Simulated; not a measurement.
Job for the program: U-r2SCAN/cc-pVTZ on CH2 (SMILES [CH2]), 2S+1 = 3, a point of a bond scan (R = 3.450 Å).

Input:
```yaml
crystal:
  periodic: [false, false, false]
  atoms:
    - {symbol: C, position_ang: [-0.00036081, 0.10309191, 0.00000000]}
    - {symbol: H, position_ang: [-3.18380107, -1.22764230, 0.00000000]}
    - {symbol: H, position_ang: [0.99735074, -0.30578891, 0.00000000]}
basis:
  gaussian:
    orbitals: cc-pVTZ
hamiltonian:
  xc: {name: r2SCAN}
magnetization: {spin_polarized: true, initial_magnetization: 2}
```

Task: Predict the final total energy.

Result: -38.9641 hartree. Its determinant has ⟨S²⟩ = 2.34, a mixture of spin states.
